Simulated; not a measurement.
Breaking the Al1–H2 bond in AlH (multiplicity 1 held). Energies count from the point at 1.662 Å.


Restricted levels (R-, RO-) in cc, def2 and unpolarised 6-31G sets keep to the state of the molecule at rest. Unrestricted levels (U-) break spin symmetry where that is lower. Curves can end on different states.

Correlated levels freeze the cores.

The values were computed with an electronic-structure code (Gaussian basis) for Hartree–Fock, density functionals and correlated methods. Values without a source in brackets are computed.

Problem. One of these levels gives 286.6 kJ/mol for the energy at R = 6.648 Å. Which one is it?
(A) R-HF/cc-pV(D+d)Z
(B) R-MP2/cc-pV(D+d)Z
(C) R-SCS-MP2/cc-pV(D+d)Z
(D) U-CCSD/cc-pV(D+d)Z

Solution. D, U-CCSD/cc-pV(D+d)Z. The others give 582.7 (R-HF/cc-pV(D+d)Z), 379.2 (R-MP2/cc-pV(D+d)Z), 338.7 (R-SCS-MP2/cc-pV(D+d)Z)

Doubts at one or more of the structures used: a restricted determinant that unrestricted orbitals would lower (R-HF/cc-pV(D+d)Z, R-MP2/cc-pV(D+d)Z, R-SCS-MP2/cc-pV(D+d)Z); T1 above 0.05 (U-CCSD/cc-pV(D+d)Z); a spin-contaminated determinant (U-CCSD/cc-pV(D+d)Z).

The program is a first-principles code.
